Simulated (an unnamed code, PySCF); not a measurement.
trifluoromethane (CHF3), SMILES FC(F)F. Atoms are numbered in the order given.

```xyz
5

F      1.0877     0.6280    -0.1284
C      0.0000     0.0000     0.3394
F      0.0000    -1.2559    -0.1284
F     -1.0877     0.6280    -0.1284
H      0.0000     0.0000     1.4297
```

The structure is a stationary point at B3LYP-D3(BJ)/def2-TZVP.

Vertical ionisation energy (IE) and electron affinity (EA) in eV. Rows of orbital energies are one-electron estimates. Where ΔSCF, EOM or ADC give a negative EA the extra electron is unbound and the value depends on the basis.

```json
[
 {"level": "−ε(HOMO), −ε(LUMO), ωB97X/def2-TZVPD (PySCF)", "IE": "13.98", "EA": "-2.10"},
 {"level": "−ε(HOMO), −ε(LUMO), PBE/def2-TZVPD (PySCF)", "IE": "9.55", "EA": "0.10"},
 {"level": "ΔSCF, ωB97X-V/def2-SVPD (unnamed code), final states of multiplicity 2 and 2", "IE": "14.73", "EA": "-2.23"},
 {"level": "ΔSCF, PBE/def2-SVPD (unnamed code), final states of multiplicity 2 and 2", "IE": "13.85", "EA": "-1.81"}
]
```

Question: What vertical singlet–triplet gap does ΔSCF give with ωB97X-V/def2-SVPD (unnamed code) and with PBE/def2-SVPD (unnamed code)? (An estimate is asked for; the answer gives what the named calculation found.)

Answer: 11.06 and 10.02 eV (triplet above singlet where positive).
